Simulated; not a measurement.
## Nudged elastic band run: C3H4O2

input.yaml

```yaml
crystal:
  periodic: [false, false, false]
  atoms:
    - { symbol: C, position_ang: [0.498555, -0.607052, -1.166767] }
    - { symbol: C, position_ang: [0.591123, -0.736522, 0.155609] }
    - { symbol: O, position_ang: [-0.008886, 0.007149, 1.143038] }
    - { symbol: C, position_ang: [-0.830934, 1.041277, 0.911676] }
    - { symbol: O, position_ang: [-1.165984, 1.471665, -0.150026] }
    - { symbol: H, position_ang: [-0.10514, 0.155875, -1.65315] }
    - { symbol: H, position_ang: [1.065059, -1.312366, -1.777956] }
    - { symbol: H, position_ang: [1.202594, -1.509032, 0.62739] }
    - { symbol: H, position_ang: [-1.157787, 1.442606, 1.893086] }
basis:
  gaussian: { orbitals: def2-SVP }
hamiltonian:
  xc: pbe0
  dispersion: d4
neb:
  order_check: false
  images: 6
  f_tol: 0.05
  max_iterations: 60
  initial_path: idpp
  climbing: false
  final_atoms:
    - { symbol: C, position_ang: [0.60167215, -0.55884866, -1.10968326] }
    - { symbol: C, position_ang: [0.44507369, -0.81384976, 0.18793149] }
    - { symbol: O, position_ang: [-0.5349412, -0.29263525, 0.98228575] }
    - { symbol: C, position_ang: [-0.87654314, 1.01163308, 0.86355507] }
    - { symbol: O, position_ang: [-1.83806155, 1.46702199, 1.39051888] }
    - { symbol: H, position_ang: [-0.07756144, 0.08749759, -1.67036277] }
    - { symbol: H, position_ang: [1.42488294, -1.02751143, -1.6503426] }
    - { symbol: H, position_ang: [1.08907592, -1.50168423, 0.74265171] }
    - { symbol: H, position_ang: [-0.14499738, 1.58197668, 0.24634573] }
```

Run as:

```bash
$ dft run input.yaml --threads 1 --pin off --max-ram 2048MiB --backend cpu --events-out ev --progress --plain --runs-dir out
```

Output, in part (warnings, iteration lines, the closing report on the highest movable image, with atoms numbered from 0):

```
NEB end point (image 0): max|allowed force component| = 1.119e-2 eV/Å (the criterion of neb.relax_end_points is 1.000e-2)
NEB end point (image 7): max|allowed force component| = 9.857e-3 eV/Å (the criterion of neb.relax_end_points is 1.000e-2)
NEB iter   1: max|band force component| = 1.025e0 eV/Å  barrier→ = 0.4575 eV  barrier← = 0.3409 eV  Δτ_max = 0.1686 Å  (222 SCF iters)
NEB iter   2: max|band force component| = 1.887e0 eV/Å  barrier→ = 0.5585 eV  barrier← = 0.4419 eV  Δτ_max = 0.0824 Å  (197 SCF iters)
NEB iter   3: max|band force component| = 3.793e-1 eV/Å  barrier→ = 0.4062 eV  barrier← = 0.2896 eV  Δτ_max = 0.0360 Å  (183 SCF iters)
NEB iter   4: max|band force component| = 2.550e-1 eV/Å  barrier→ = 0.4043 eV  barrier← = 0.2877 eV  Δτ_max = 0.0536 Å  (196 SCF iters)
NEB iter   5: max|band force component| = 2.729e-1 eV/Å  barrier→ = 0.4053 eV  barrier← = 0.2887 eV  Δτ_max = 0.0267 Å  (193 SCF iters)
NEB iter   6: max|band force component| = 1.744e-1 eV/Å  barrier→ = 0.4054 eV  barrier← = 0.2888 eV  Δτ_max = 0.0267 Å  (198 SCF iters)
NEB iter   7: max|band force component| = 1.121e-1 eV/Å  barrier→ = 0.4052 eV  barrier← = 0.2886 eV  Δτ_max = 0.0268 Å  (181 SCF iters)
NEB iter   8: max|band force component| = 8.789e-2 eV/Å  barrier→ = 0.4063 eV  barrier← = 0.2897 eV  Δτ_max = 0.0268 Å  (189 SCF iters)
NEB iter   9: max|band force component| = 7.518e-2 eV/Å  barrier→ = 0.4075 eV  barrier← = 0.2909 eV  Δτ_max = 0.0268 Å  (195 SCF iters)
NEB iter  10: max|band force component| = 2.961e-1 eV/Å  barrier→ = 0.4089 eV  barrier← = 0.2923 eV  Δτ_max = 0.0134 Å  (195 SCF iters)
NEB iter  11: max|band force component| = 1.815e-1 eV/Å  barrier→ = 0.4099 eV  barrier← = 0.2933 eV  Δτ_max = 0.0133 Å  (195 SCF iters)
NEB iter  12: max|band force component| = 5.115e-2 eV/Å  barrier→ = 0.4094 eV  barrier← = 0.2928 eV  Δτ_max = 0.0267 Å  (201 SCF iters)
NEB iter  13: max|band force component| = 5.125e-2 eV/Å  barrier→ = 0.4101 eV  barrier← = 0.2935 eV  Δτ_max = 0.0255 Å  (182 SCF iters)
NEB iter  14: max|band force component| = 5.632e-2 eV/Å  barrier→ = 0.4103 eV  barrier← = 0.2937 eV  Δτ_max = 0.0029 Å  (175 SCF iters)
NEB iter  15: max|band force component| = 4.322e-2 eV/Å  barrier→ = 0.4102 eV  barrier← = 0.2936 eV  Δτ_max = 0.0000 Å  (312 SCF iters)
Total energy: -7255.49056991 eV, -266.6343604960 hartree
Atom 0 at     0.886523    -0.318372    -0.960426 Å, force    -0.001434    -0.009464     0.006187 eV/Å
Atom 1 at     0.476318    -0.838922     0.195374 Å, force     0.008448     0.003622    -0.024020 eV/Å
Atom 2 at    -0.504392    -0.354455     1.006817 Å, force    -0.008293    -0.005492     0.018604 eV/Å
Atom 3 at    -1.110759     0.834974     0.723990 Å, force    -0.006215     0.009910    -0.005607 eV/Å
Atom 4 at    -2.052716     0.945209     0.011984 Å, force     0.000243     0.001663    -0.002511 eV/Å
Atom 5 at     0.433482     0.567326    -1.411099 Å, force    -0.002693    -0.002456     0.001243 eV/Å
Atom 6 at     1.695283    -0.812441    -1.499155 Å, force     0.003293     0.006443    -0.002413 eV/Å
Atom 7 at     0.909109    -1.743653     0.628397 Å, force    -0.000432     0.003533     0.007008 eV/Å
Atom 8 at    -0.644249     1.673933     1.287017 Å, force     0.007083    -0.007760     0.001509 eV/Å
Dipole moment:     0.430705     0.026690     0.137540 e Å
```

The run converged. No image climbed, so the highest image needn't sit at the top of the path.

Final band (atoms are numbered from 1 in the order of the input):

| image | path coordinate (Å) | energy (eV) | dihedral C2–O3–C4–O5 (°) |
| --- | --- | --- | --- |
| 0 | 0.00 | 0.00 | 0 |
| 1 | 0.52 | 0.03 | 4 |
| 2 | 1.04 | 0.11 | 21 |
| 3 | 1.56 | 0.30 | 52 |
| 4 | 2.07 | 0.41 | 87 |
| 5 | 2.59 | 0.32 | 118 |
| 6 | 3.11 | 0.18 | 145 |
| 7 | 3.63 | 0.12 | 169 |

The run took 5.4 min on 1 thread of Arm Neoverse V1, on a shared host, peak memory 0.17 GiB.
